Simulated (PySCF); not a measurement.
Species: C₄H₉O₂ (doublet state).
Z-matrix (Å and degrees, GFN2-xTB geometry), rows numbered from 1:
```
C 
C   1  1.5247
O   2  1.4413  1  110.94
C   2  1.4843  1  112.34  3  -124.57
C   4  1.4794  2  121.11  1  -178.53
O   5  1.4000  4  115.19  2     0.35
H   1  1.0861  2  110.07  3  -173.10
H   1  1.0892  2  110.38  3    66.86
H   1  1.0870  2  109.87  3   -53.06
H   2  1.1008  1  109.76  3   112.49
H   3  0.9645  2  108.21  1   -58.73
H   4  1.0749  2  120.38  1     8.01
H   5  1.1028  4  110.51  2   120.78
H   5  1.1114  4  109.16  2  -123.68
H   6  0.9697  5  107.95  4   -33.62
```

The hyperfine couplings belong to this conformer and change with its torsions.

As a line formula: `C[C@H](O)[CH]CO` [radical].

Method used: UKS B3LYP, pcH-1 on C H O, non-relativistic, mean-field spin-orbit, GIAO in PySCF 2.14.0. Geometry: GFN2-xTB, one conformer, isolated molecule. The geometry wasn't refined by DFT: couplings that depend on bond lengths, twists or pyramidal angles can differ widely from those at the functional's own minimum. Stability of the SCF solution: not tested.

The Mulliken spin populations are largest on C4 (+0.99) and C5 (-0.08). No atom but C4 exceeds +0.15. The positive populations add up to 1.18 and the negative ones to -0.18, together 2S = 1. The angles at C4 add up to 359.7°, so it is planar; its axial dipolar tensor and the negative coupling of its proton fit spin in a p orbital normal to that plane.

**Question.** Find Q in a(H) = Q·ρ(C) for the protons on the planar carbons that carry spin.

**Answer.** 
| H | C | ρ(C) | a(H) (G) | a/ρ (G) |
| --- | --- | --- | --- | --- |
| H12 | C4 | +0.995 | -21.52 | -21.6 |

One proton gives one ratio, Q = -21.6 G, and no test of linearity.

**Question.** List the C–H protons on four-coordinate carbons next to a three-coordinate spin centre, with their couplings and θ (C–H bond against the normal to the plane of the centre's neighbours, projected along the bond that joins the two).

**Answer.** 
```
β H  on  centre  θ (°)  cos²θ   a (G)
H10  C2      C4     37   0.64  +23.58
H13  C5      C4     28   0.78  +47.76
H14  C5      C4     37   0.64  +44.69
```

Couplings in gauss use g_iso = 2.0024.

Cost: the PySCF run behind this (15 atoms in its input) needed 44 s of wall time on one thread of Arm Neoverse V2, with a peak memory of 0.88 GiB. The host was shared with other jobs, which can slow a run.
